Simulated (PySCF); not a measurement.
PySCF job for Si(H)2 anion (H2Si), SMILES [SiH2] (connectivity only; charge and spin as stated), charge -1, multiplicity 2, PBE/def2-TZVPD. Geometry: PBE0-D3(BJ)/def2-TZVPD. The spin state was assumed, not searched. The isomer is the one that the SMILES or the coordinates give; other isomers of the formula were not compared.

```python
import numpy as np
from pyscf import gto, scf, dft, lo
from pyscf.data import radii
from pyscf.prop.polarizability import uks as pol

mol = gto.M(
    atom='''
    Si    0.00000000    0.00000000   -0.13489165
    H    -0.00000000    1.11575671    0.94424154
    H    -0.00000000   -1.11575671    0.94424154
    ''',
    basis='def2-TZVPD',
    charge=-1,
    spin=1,
    max_memory=1600,
    verbose=4,
)
mf = dft.UKS(mol, xc='pbe').density_fit(auxbasis='def2-universal-jkfit')
mf.grids.level = 3
mf.conv_tol = 1e-10
mf.max_cycle = 100
mf.kernel()
fine, coarse = mf.grids, dft.Grids(mol).set(level=1).build(with_non0tab=True)
for _ in range(3):  # follow internal instabilities
    mf.grids = coarse
    mo, _, stable, _ = mf.stability(return_status=True, nroots=4)
    mf.grids = fine
    if stable:
        break
    mf.kernel(mf.make_rdm1(mo, mf.mo_occ))
mf.analyze()

# [left out here: the lines that compute and print the populations, bond orders and multipoles]
```

Program output:

```
PySCF version 2.14.0

[INPUT] verbose = 4
[INPUT] num. atoms = 3
[INPUT] num. electrons = 17
[INPUT] charge = -1
[INPUT] spin (= nelec alpha-beta = 2S) = 1
[INPUT] symmetry False subgroup None
[INPUT] Mole.unit = angstrom
[INPUT] Symbol           X                Y                Z      unit          X                Y                Z       unit  Magmom
[INPUT]  1 Si     0.000000000000   0.000000000000  -0.134891650000 AA    0.000000000000   0.000000000000  -0.254908274991 Bohr   0.0
[INPUT]  2 H      0.000000000000   1.115756710000   0.944241540000 AA    0.000000000000   2.108474603546   1.784357906038 Bohr   0.0
[INPUT]  3 H      0.000000000000  -1.115756710000   0.944241540000 AA    0.000000000000  -2.108474603546   1.784357906038 Bohr   0.0

nuclear repulsion = 9.7826886196287
number of shells = 25
number of NR pGTOs = 91
number of NR cGTOs = 61
basis = def2-TZVPD
ecp = {}


[settings echo left out]
init E= -290.294627477542
  alpha nocc = 9  HOMO = -0.145253586217418  LUMO = -0.0184013031958301
  beta  nocc = 8  HOMO = -0.229012941620539  LUMO = -0.145253586217418

WARN: HOMO -0.145253586217418 >= LUMO -0.145253586217418

cycle= 1 E= -290.465413528766  delta_E= -0.171  |g|= 0.16  |ddm|= 0.773
  alpha nocc = 9  HOMO = 0.121008157166402  LUMO = 0.185698470257169
  beta  nocc = 8  HOMO = 0.0849568560230622  LUMO = 0.165822637653957
  HOMO = 0.121008157166  LUMO = 0.165822637654  gap/eV = 1.21946
cycle= 2 E= -290.468917376533  delta_E= -0.0035  |g|= 0.17  |ddm|= 1.77
  alpha nocc = 9  HOMO = 0.0688359287316409  LUMO = 0.1655756273984
  beta  nocc = 8  HOMO = 0.0301661845695573  LUMO = 0.117406362514457
  HOMO = 0.0688359287316  LUMO = 0.117406362514  gap/eV = 1.32167
cycle= 3 E= -290.498925890846  delta_E= -0.03  |g|= 0.0282  |ddm|= 1.01
  alpha nocc = 9  HOMO = 0.0688205190042215  LUMO = 0.164275336610631
  beta  nocc = 8  HOMO = 0.0288276687421156  LUMO = 0.118731012243213
  HOMO = 0.0688205190042  LUMO = 0.118731012243  gap/eV = 1.35813
cycle= 4 E= -290.499114462422  delta_E= -0.000189  |g|= 0.00432  |ddm|= 0.0257
  alpha nocc = 9  HOMO = 0.0679594908933598  LUMO = 0.164032192320118
  beta  nocc = 8  HOMO = 0.0275314870909966  LUMO = 0.11886219197854
  HOMO = 0.0679594908934  LUMO = 0.118862191979  gap/eV = 1.38513
cycle= 5 E= -290.499123446726  delta_E= -8.98e-06  |g|= 0.00318  |ddm|= 0.0128
  alpha nocc = 9  HOMO = 0.0681045623183749  LUMO = 0.164018138331064
  beta  nocc = 8  HOMO = 0.0280076789587387  LUMO = 0.119293945227115
  HOMO = 0.0681045623184  LUMO = 0.119293945227  gap/eV = 1.39293
cycle= 6 E= -290.499134498166  delta_E= -1.11e-05  |g|= 0.000195  |ddm|= 0.00617
  alpha nocc = 9  HOMO = 0.0680923192245277  LUMO = 0.164056464835227
  beta  nocc = 8  HOMO = 0.028021718184565  LUMO = 0.119382940894932
  HOMO = 0.0680923192245  LUMO = 0.119382940895  gap/eV = 1.39569
cycle= 7 E= -290.499134566704  delta_E= -6.85e-08  |g|= 4.63e-05  |ddm|= 0.00096
  alpha nocc = 9  HOMO = 0.0681017027334718  LUMO = 0.164059912995397
  beta  nocc = 8  HOMO = 0.028017574286455  LUMO = 0.119395451053087
  HOMO = 0.0681017027335  LUMO = 0.119395451053  gap/eV = 1.39577
cycle= 8 E= -290.499134569106  delta_E= -2.4e-09  |g|= 7.66e-06  |ddm|= 0.000135
  alpha nocc = 9  HOMO = 0.0681016433881805  LUMO = 0.164060098107553
  beta  nocc = 8  HOMO = 0.0280184937992622  LUMO = 0.119395393296518
  HOMO = 0.0681016433882  LUMO = 0.119395393297  gap/eV = 1.39577
cycle= 9 E= -290.499134569181  delta_E= -7.54e-11  |g|= 1.91e-06  |ddm|= 2.72e-05
  alpha nocc = 9  HOMO = 0.068101433755384  LUMO = 0.164059769181762
  beta  nocc = 8  HOMO = 0.0280183163768157  LUMO = 0.119395111020495
  HOMO = 0.0681014337554  LUMO = 0.11939511102  gap/eV = 1.39577
Extra cycle  E= -290.499134569184  delta_E= -2.5e-12  |g|= 1.68e-06  |ddm|= 8.05e-06
converged SCF energy = -290.499134569184  <S^2> = 0.75652627  2S+1 = 2.0065157
tot grids = 11360
uhf_internal: lowest eigs of H = [0.155357   0.1665597  0.23017618 0.23654302]
<class 'pyscf.df.df_jk.DFUKS'> wavefunction is stable in the internal stability analysis
**** SCF Summaries ****
Total Energy =                        -290.499134569183866
Nuclear Repulsion Energy =               9.782688619628697
One-electron Energy =                 -425.723009394032772
Two-electron Energy =                  125.441186205220220
Two-electron Coulomb Energy =          147.035258829260869
DFT Exchange-Correlation Energy =      -21.594072624040649
HOMO-LUMO gap [eV] =                     1.395772052446231
**** MO energy ****
                             alpha | beta                alpha | beta
MO #1   energy= -65.152679131314   | -65.1504879141668  occ= 1 | 1
MO #2   energy= -4.79648245901794  | -4.79400171245366  occ= 1 | 1
MO #3   energy= -3.210297231576    | -3.20488499206195  occ= 1 | 1
MO #4   energy= -3.20638379779054  | -3.20349167574598  occ= 1 | 1
MO #5   energy= -3.20387512831474  | -3.20250010924584  occ= 1 | 1
MO #6   energy= -0.213873940811364 | -0.197168984836974 occ= 1 | 1
[...]
MO #37  energy= 1.19444664415509   | 1.21704962320069   occ= 0 | 0
MO #38  energy= 1.1950448455542    | 1.22375961248707   occ= 0 | 0
MO #39  energy= 1.20553163448119   | 1.23577647882426   occ= 0 | 0
MO #40  energy= 1.23813297253758   | 1.26059930030918   occ= 0 | 0
MO #41  energy= 1.25587888619014   | 1.26760496349512   occ= 0 | 0
MO #42  energy= 1.25614097365285   | 1.27990326647093   occ= 0 | 0
MO #43  energy= 1.26379911027854   | 1.29643985266153   occ= 0 | 0
MO #44  energy= 1.29652608006299   | 1.30853252497531   occ= 0 | 0
MO #45  energy= 1.3502711714041    | 1.37090728385346   occ= 0 | 0
MO #46  energy= 1.3789578269979    | 1.40562444565066   occ= 0 | 0
MO #47  energy= 1.3997507052848    | 1.44218681965195   occ= 0 | 0
MO #48  energy= 1.64177499928457   | 1.6470687624897    occ= 0 | 0
MO #49  energy= 1.67253491155432   | 1.6797982071098    occ= 0 | 0
MO #50  energy= 1.93484606714752   | 1.93319919537362   occ= 0 | 0
MO #51  energy= 2.01575161801081   | 2.02658295162735   occ= 0 | 0
MO #52  energy= 2.06137365211497   | 2.07363520668988   occ= 0 | 0
MO #53  energy= 2.17977395423964   | 2.18043482367423   occ= 0 | 0
MO #54  energy= 2.46063789482329   | 2.46116725623798   occ= 0 | 0
MO #55  energy= 2.60929406890457   | 2.61250960465419   occ= 0 | 0
MO #56  energy= 2.91792791858282   | 2.91808091002431   occ= 0 | 0
MO #57  energy= 2.94950340348036   | 2.94988384706286   occ= 0 | 0
MO #58  energy= 6.11680650651631   | 6.14119977747571   occ= 0 | 0
MO #59  energy= 6.31678277341171   | 6.32135950487838   occ= 0 | 0
MO #60  energy= 6.31820586092168   | 6.32336511521612   occ= 0 | 0
MO #61  energy= 9.98145053312046   | 9.9898707460587    occ= 0 | 0

To work with the spin densities directly, `use mulliken_meta_spin()` only printing them here.

 ** Mulliken spin pop alpha/beta on meta-lowdin orthogonal AOs **
 ** Mulliken Spin Density (per AO)  **
spin_pop of  0 Si 1s       -0.00000
spin_pop of  0 Si 2s       -0.00000
spin_pop of  0 Si 3s        0.02905
spin_pop of  0 Si 4s        0.00054
spin_pop of  0 Si 5s       -0.00024
spin_pop of  0 Si 6s       -0.00006
spin_pop of  0 Si 2px       0.00002
spin_pop of  0 Si 2py      -0.00000
spin_pop of  0 Si 2pz      -0.00000
spin_pop of  0 Si 3px       0.96412
spin_pop of  0 Si 3py       0.01832
spin_pop of  0 Si 3pz      -0.01320
spin_pop of  0 Si 4px       0.02686
spin_pop of  0 Si 4py      -0.00007
spin_pop of  0 Si 4pz      -0.00159
spin_pop of  0 Si 5px       0.00130
spin_pop of  0 Si 5py      -0.00016
spin_pop of  0 Si 5pz      -0.00016
spin_pop of  0 Si 6px       0.00012
spin_pop of  0 Si 6py      -0.00001
spin_pop of  0 Si 6pz      -0.00000
spin_pop of  0 Si 3dxy      0.00000
spin_pop of  0 Si 3dyz      0.00080
spin_pop of  0 Si 3dz^2     0.00202
spin_pop of  0 Si 3dxz      0.00094
spin_pop of  0 Si 3dx2-y2    0.00151
spin_pop of  0 Si 4dxy     -0.00000
spin_pop of  0 Si 4dyz     -0.00004
spin_pop of  0 Si 4dz^2     0.00012
spin_pop of  0 Si 4dxz      0.00001
spin_pop of  0 Si 4dx2-y2    0.00020
spin_pop of  0 Si 5dxy      0.00000
spin_pop of  0 Si 5dyz     -0.00009
spin_pop of  0 Si 5dz^2     0.00004
spin_pop of  0 Si 5dxz      0.00000
spin_pop of  0 Si 5dx2-y2    0.00007
spin_pop of  0 Si 4f-3      0.00001
spin_pop of  0 Si 4f-2     -0.00000
spin_pop of  0 Si 4f-1      0.00005
spin_pop of  0 Si 4f+0     -0.00001
spin_pop of  0 Si 4f+1      0.00002
spin_pop of  0 Si 4f+2     -0.00006
spin_pop of  0 Si 4f+3      0.00000
spin_pop of  1 H 1s       -0.01796
spin_pop of  1 H 2s       -0.00001
spin_pop of  1 H 3s        0.00009
spin_pop of  1 H 2px       0.00161
spin_pop of  1 H 2py      -0.00009
spin_pop of  1 H 2pz      -0.00037
spin_pop of  1 H 3px       0.00169
spin_pop of  1 H 3py      -0.00010
spin_pop of  1 H 3pz      -0.00007
spin_pop of  2 H 1s       -0.01796
spin_pop of  2 H 2s       -0.00001
spin_pop of  2 H 3s        0.00009
spin_pop of  2 H 2px       0.00161
spin_pop of  2 H 2py      -0.00009
spin_pop of  2 H 2pz      -0.00037
spin_pop of  2 H 3px       0.00169
spin_pop of  2 H 3py      -0.00010
spin_pop of  2 H 3pz      -0.00007
 ** Mulliken Spin Density (per atom)  **
spin density of  0 Si =      1.03044
spin density of  1 H =     -0.01522
spin density of  2 H =     -0.01522
 ** Mulliken pop alpha/beta on meta-lowdin orthogonal AOs **
 ** Mulliken pop       alpha | beta **
pop of  0 Si 1s        0.99999 | 0.99999
pop of  0 Si 2s        0.99979 | 0.99979
pop of  0 Si 3s        0.83774 | 0.80869
pop of  0 Si 4s        0.00701 | 0.00647
pop of  0 Si 5s        0.00019 | 0.00042
pop of  0 Si 6s        0.00003 | 0.00010
pop of  0 Si 2px       0.99990 | 0.99988
pop of  0 Si 2py       0.99989 | 0.99989
pop of  0 Si 2pz       0.99990 | 0.99990
pop of  0 Si 3px       0.96418 | 0.00006
pop of  0 Si 3py       0.40851 | 0.39020
pop of  0 Si 3pz       0.60984 | 0.62304
pop of  0 Si 4px       0.02689 | 0.00003
pop of  0 Si 4py       0.00012 | 0.00019
pop of  0 Si 4pz       0.00802 | 0.00961
pop of  0 Si 5px       0.00133 | 0.00003
pop of  0 Si 5py       0.00081 | 0.00097
pop of  0 Si 5pz       0.00152 | 0.00168
pop of  0 Si 6px       0.00013 | 0.00000
pop of  0 Si 6py       0.00004 | 0.00005
pop of  0 Si 6pz       0.00007 | 0.00008
pop of  0 Si 3dxy      0.00000 | -0.00000
pop of  0 Si 3dyz      0.00474 | 0.00394
pop of  0 Si 3dz^2     0.00294 | 0.00092
pop of  0 Si 3dxz      0.00094 | 0.00000
pop of  0 Si 3dx2-y2    0.00327 | 0.00176
pop of  0 Si 4dxy     -0.00000 | 0.00000
pop of  0 Si 4dyz      0.00011 | 0.00015
pop of  0 Si 4dz^2     0.00013 | 0.00002
pop of  0 Si 4dxz      0.00001 | 0.00000
pop of  0 Si 4dx2-y2    0.00048 | 0.00028
pop of  0 Si 5dxy      0.00000 | -0.00000
pop of  0 Si 5dyz      0.00074 | 0.00083
pop of  0 Si 5dz^2     0.00006 | 0.00001
pop of  0 Si 5dxz      0.00000 | 0.00000
pop of  0 Si 5dx2-y2    0.00033 | 0.00026
pop of  0 Si 4f-3      0.00004 | 0.00003
pop of  0 Si 4f-2     -0.00000 | -0.00000
pop of  0 Si 4f-1      0.00013 | 0.00008
pop of  0 Si 4f+0      0.00002 | 0.00004
pop of  0 Si 4f+1      0.00002 | 0.00000
pop of  0 Si 4f+2      0.00013 | 0.00019
pop of  0 Si 4f+3      0.00000 | 0.00000
pop of  1 H 1s        0.55202 | 0.56999
pop of  1 H 2s        0.00039 | 0.00040
pop of  1 H 3s        0.00036 | 0.00027
pop of  1 H 2px       0.00161 | 0.00000
pop of  1 H 2py       0.00009 | 0.00018
pop of  1 H 2pz       0.00099 | 0.00136
pop of  1 H 3px       0.00169 | 0.00000
pop of  1 H 3py       0.00083 | 0.00093
pop of  1 H 3pz       0.00201 | 0.00209
pop of  2 H 1s        0.55202 | 0.56999
pop of  2 H 2s        0.00039 | 0.00040
pop of  2 H 3s        0.00036 | 0.00027
pop of  2 H 2px       0.00161 | 0.00000
pop of  2 H 2py       0.00009 | 0.00018
pop of  2 H 2pz       0.00099 | 0.00136
pop of  2 H 3px       0.00169 | 0.00000
pop of  2 H 3py       0.00083 | 0.00093
pop of  2 H 3pz       0.00201 | 0.00209
In total             9.00000 | 8.00000
 [note: PySCF takes these on meta-Lowdin orbitals]
 ** Mulliken atomic charges   ( Nelec_alpha | Nelec_beta ) **
charge of  0Si =     -0.72955  (     7.87999      6.84956 )
charge of  1H =     -0.13523  (     0.56000      0.57522 )
charge of  2H =     -0.13523  (     0.56000      0.57522 )

WARN: System has nonzero charge -1; the dipole moment is origin-dependent.
Location of origin: [0. 0. 0.]

Dipole moment(X, Y, Z, Debye): -0.00000,  0.00000,  0.20436
Mulliken charges [-1.0037  0.0018  0.0018] spin [ 1.1023 -0.0512 -0.0512]
lowdin charges [-0.1996 -0.4002 -0.4002] spin [0.8176 0.0912 0.0912]
meta_lowdin charges [-0.7295 -0.1352 -0.1352] spin [ 1.0304 -0.0152 -0.0152]
bond order Si1-H2: Mayer 1.201, Wiberg (Lowdin) 1.497
bond order Si1-H3: Mayer 1.201, Wiberg (Lowdin) 1.497
bond order H2-H3: Mayer 0.003, Wiberg (Lowdin) 0.269
dipole / D [-0.      0.      0.2044] traceless quadrupole (Buckingham) / D A [[ 1.0687  0.     -0.    ]
 [ 0.      1.3437  0.    ]
 [-0.      0.     -2.4124]]
ESP charges [-0.9104 -0.0448 -0.0448]
Isotropic polarizability 77.4048214559
Polarizability anisotropy 14.3388141354
```

Self-consistency was reached.
